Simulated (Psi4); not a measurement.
# CH2BCl (SMILES B[C]Cl): U-revPBE/aug-cc-pVDZ

Aim: the vertical ionisation energy of CH2BCl at U-revPBE/aug-cc-pVDZ, from 2 runs. 

The results are computed with Psi4 1.11.

## 1. The structure to begin with

CH2BCl: 5 atoms, total charge 0, spin state triplet. SMILES: `B[C]Cl`. Geometry: relaxed at GFN2-xTB.

Bond lengths: B1–C2 1.474 Å, C2–Cl3 1.628 Å, B1–H4 1.177 Å, B1–H5 1.169 Å. Angles: B1–C2–Cl3 141.8°, C2–B1–H4 120.1°, C2–B1–H5 119.8°, H4–B1–H5 120.1°.

## 2. Energy and gradient at U-revPBE/aug-cc-pVDZ

File job.py:

```python
import psi4

psi4.set_memory('1600 MB')
psi4.set_num_threads(1)
psi4.core.set_output_file('run.log', False)

mol = psi4.geometry("""
0 3
B      0.414180     0.139370    -0.472520
C     -0.487440     0.280880     0.684730
Cl    -1.470630    -0.583120     1.652980
H      0.575730    -0.915570    -0.969770
H      0.968160     1.078440    -0.895430
symmetry c1
no_reorient
no_com
""")

psi4.set_options({
    'reference': 'uks',
    'puream': True,
    'e_convergence': 1e-09,
    'd_convergence': 1e-08,
    'scf_type': 'pk',
    'dft_radial_points': 99,
    'dft_spherical_points': 590,
    'maxiter': 200,
})

e_tot, wfn = psi4.gradient("revpbe/aug-cc-pVDZ", molecule=mol, return_wfn=True)
psi4.oeprop(wfn, "MAYER_INDICES", "LOWDIN_CHARGES", "WIBERG_LOWDIN_INDICES", title="REVPBE")
print('gradient / Eh bohr^-1')
print(e_tot.np.round(6))
print(f'energy = {wfn.energy():.10f} Eh')
for k, v in sorted(psi4.core.scalar_variables().items()):
    print(f'{k:45s} {v:18.10f}')
```

Command:

```console
$ python job.py
```

run.log:

```text
[...]
  Running in c1 symmetry.
[...]
  Nuclear repulsion =   71.802307569803261
[...]
  Multiplicity = 3
[...]
  Nalpha       = 16
  Nbeta        = 14
[...]
    Number of basis functions: 91
[...]
   @UKS iter   1:  -523.31882087704412    4.43450e-01   1.20131e-02 DIIS/ADIIS
[...]
   @UKS iter  14:  -524.13562257544595   -3.52429e-12   7.72919e-09 DIIS
[...]
   @S^2 Observed:                2.005418123E+00
[...]
    Orbital Energies [Eh]
    ---------------------
    Alpha Occupied:
       1A   -100.758931     2A     -9.991741     3A     -9.244930
       4A     -7.062289     5A     -7.054775     6A     -7.052925
       7A     -6.525148     8A     -0.858774     9A     -0.604807
      10A     -0.476616    11A     -0.380918    12A     -0.378552
      13A     -0.368622    14A     -0.311497    15A     -0.230077
      16A     -0.196917
    Alpha Virtual:
      17A     -0.053468    18A     -0.015406    19A     -0.003626
      20A      0.012246    21A      0.014085    22A      0.027740
      23A      0.051578    24A      0.057144    25A      0.064882
[...]
  @UKS Final Energy:  -524.13562257544595
   => Energetics <=
    Nuclear Repulsion Energy =             71.8023075698032613
    One-Electron Energy =                -862.1059217349551318
    Two-Electron Energy =                 304.4878955673759720
    DFT Exchange-Correlation Energy =     -38.3199039776700516
    Empirical Dispersion Energy =           0.0000000000000000
    VV10 Nonlocal Energy =                  0.0000000000000000
    Total Energy =                       -524.1356225754459501
[...]
 Multipole Moments:
 ------------------------------------------------------------------------------------
     Multipole            Electronic (a.u.)      Nuclear  (a.u.)        Total (a.u.)
 ------------------------------------------------------------------------------------
 L = 1.  Multiply by 2.5417464519 to convert [e a0] to [Debye]
 Dipole X            :         45.7004838          -45.9403004           -0.2398165
 Dipole Y            :         13.7364620          -13.9235777           -0.1871156
 Dipole Z            :        -52.6334647           52.8768803            0.2434155
 Magnitude           :                                                    0.3895836
[...]
  -Total Gradient:
     Atom            X                  Y                   Z
    ------   -----------------  -----------------  -----------------
       1       -0.003007666053     0.005445029172     0.005233827736
       2       -0.001809034490    -0.023171854044    -0.004280555123
       3        0.016515520750     0.017238268015    -0.015569886914
       4       -0.002560301062     0.017172061809     0.008036673895
       5       -0.009144373757    -0.016688571431     0.006585535616
[...]
```

Standard output:

```text
gradient / Eh bohr^-1
[[-0.003008  0.005445  0.005234]
 [-0.001809 -0.023172 -0.004281]
 [ 0.016516  0.017238 -0.01557 ]
 [-0.00256   0.017172  0.008037]
 [-0.009144 -0.016689  0.006586]]
energy = -524.1356225754 Eh
CURRENT ENERGY                                   -524.1356225754
CURRENT REFERENCE ENERGY                         -524.1356225754
DD SOLVATION ENERGY                                 0.0000000000
DFT FUNCTIONAL TOTAL ENERGY                      -524.1356225754
DFT TOTAL ENERGY                                 -524.1356225754
DFT VV10 ENERGY                                     0.0000000000
DFT XC ENERGY                                     -38.3199039777
GRID ELECTRONS ALPHA                               16.0000001057
GRID ELECTRONS BETA                                14.0000000361
GRID ELECTRONS TOTAL                               30.0000001418
NUCLEAR REPULSION ENERGY                           71.8023075698
ONE-ELECTRON ENERGY                              -862.1059217350
PCM POLARIZATION ENERGY                             0.0000000000
PE ENERGY                                           0.0000000000
SCF ITERATION ENERGY                             -524.1356225754
SCF ITERATIONS                                     14.0000000000
SCF TOTAL ENERGY                                 -524.1356225754
TWO-ELECTRON ENERGY                               304.4878955674
XC GRID RADIAL POINTS                              99.0000000000
XC GRID SPHERICAL POINTS                          590.0000000000
XC GRID TOTAL POINTS                           283118.0000000000
```

It took 34 s on 1 thread of Intel Xeon 6975P-C (Granite Rapids), shared host; peak memory 0.81 GiB.

## 3. The doublet cation at the same level

File ch2bcl.xyz:

```xyz
5
CH2BCl
B      0.414180     0.139370    -0.472520
C     -0.487440     0.280880     0.684730
Cl    -1.470630    -0.583120     1.652980
H      0.575730    -0.915570    -0.969770
H      0.968160     1.078440    -0.895430
```

File run.py:

```python
import numpy as np
from ase.calculators.psi4 import Psi4
from ase.io import read

a = read('ch2bcl.xyz')
calc = Psi4(atoms=a, method='revpbe', basis='aug-cc-pVDZ', memory='1600MB', num_threads=1, charge=1, multiplicity=2, label='psi4-calc', reference='uks')
calc.psi4.set_options({'puream': True, 'e_convergence': 1e-09, 'd_convergence': 1e-08, 'scf_type': 'pk', 'dft_radial_points': 99, 'dft_spherical_points': 590, 'maxiter': 200})
a.calc = calc

forces = a.get_forces()
print(f'energy: {a.get_potential_energy():.6f} eV')
print('forces / eV A^-1')
print(np.round(forces, 5))
```

Command:

```console
$ python run.py
```

psi4-calc.dat:

```text
[...]
  Running in c1 symmetry.
[...]
  Nuclear repulsion =   71.802307569803247
[...]
  Multiplicity = 2
[...]
  Nalpha       = 15
  Nbeta        = 14
[...]
    Number of basis functions: 91
[...]
   @UKS iter   1:  -522.94069175827121    8.21579e-01   1.24075e-02 ADIIS/DIIS
[...]
   @UKS iter  16:  -523.81004687215102   -6.82121e-13   3.94823e-09 DIIS
[...]
   @S^2 Observed:                7.562088952E-01
[...]
    Orbital Energies [Eh]
    ---------------------
    Alpha Occupied:
       1A   -101.048833     2A    -10.315846     3A     -9.531202
       4A     -7.349398     5A     -7.340554     6A     -7.339659
       7A     -6.794221     8A     -1.131260     9A     -0.874170
      10A     -0.741067    11A     -0.640870    12A     -0.639488
      13A     -0.619113    14A     -0.556806    15A     -0.490649
    Alpha Virtual:
      16A     -0.452128    17A     -0.289851    18A     -0.249324
      19A     -0.174001    20A     -0.124310    21A     -0.122578
      22A     -0.113738    23A     -0.101165    24A     -0.093353
      25A     -0.077244    26A     -0.070385    27A     -0.066204
[...]
  @UKS Final Energy:  -523.81004687215102
   => Energetics <=
    Nuclear Repulsion Energy =             71.8023075698032471
    One-Electron Energy =                -853.8590363240192573
    Two-Electron Energy =                 296.2018792227486301
    DFT Exchange-Correlation Energy =     -37.9551973406836822
    Empirical Dispersion Energy =           0.0000000000000000
    VV10 Nonlocal Energy =                  0.0000000000000000
    Total Energy =                       -523.8100468721510197
[...]
 Multipole Moments:
 ------------------------------------------------------------------------------------
     Multipole            Electronic (a.u.)      Nuclear  (a.u.)        Total (a.u.)
 ------------------------------------------------------------------------------------
 L = 1.  Multiply by 2.5417464519 to convert [e a0] to [Debye]
 Dipole X            :         -1.9244869            2.4036172            0.4791302
 Dipole Y            :         -0.4344375            0.5550762            0.1206387
 Dipole Z            :          2.2579361           -2.8168870           -0.5589509
 Magnitude           :                                                    0.7460198
[...]
  -Total Gradient:
     Atom            X                  Y                   Z
    ------   -----------------  -----------------  -----------------
       1       -0.002750609906    -0.042340374775    -0.008417582908
       2        0.022122069987     0.066261051426    -0.008731813940
       3       -0.010033510963    -0.032050762073     0.003360887931
       4        0.002573497541     0.022145626648     0.002913817949
       5       -0.011917178638    -0.014020106646     0.010880278139
[...]
```

On the terminal:

```text
energy: -14253.597389 eV
forces / eV A^-1
[[ 0.14144  2.17723  0.43285]
 [-1.13756 -3.40728  0.44901]
 [ 0.51594  1.64812 -0.17282]
 [-0.13233 -1.13877 -0.14983]
 [ 0.61281  0.72094 -0.55949]]
```

Run time: 32 s. Hardware: 1 thread of Intel Xeon 6975P-C (Granite Rapids), shared host; peak memory 0.85 GiB.

## 4. Results

Level: U-revPBE/aug-cc-pVDZ.

```
                                          quantity          value
                      triplet CH2BCl: total energy  -524.13562 Eh
                     triplet CH2BCl: dipole moment         0.99 D
triplet CH2BCl: HOMO energy (highest over α and β)       -5.36 eV
 triplet CH2BCl: LUMO energy (lowest over α and β)       -4.63 eV
                              triplet CH2BCl: ⟨S²⟩          2.005
          triplet CH2BCl: largest force on an atom     1.466 eV/Å
                      doublet cation: total energy  -523.81005 Eh
doublet cation: HOMO energy (highest over α and β)      -13.35 eV
 doublet cation: LUMO energy (lowest over α and β)      -12.30 eV
                              doublet cation: ⟨S²⟩          0.756
          doublet cation: largest force on an atom     3.620 eV/Å
vertical ionisation energy (to the doublet cation)       8.859 eV
```

What this shows: The vertical ionisation energy comes to 8.86 eV (204 kcal/mol). The largest force (triplet CH2BCl) is 1.47 eV/Å: the shape isn't a stationary point for this species at this level.
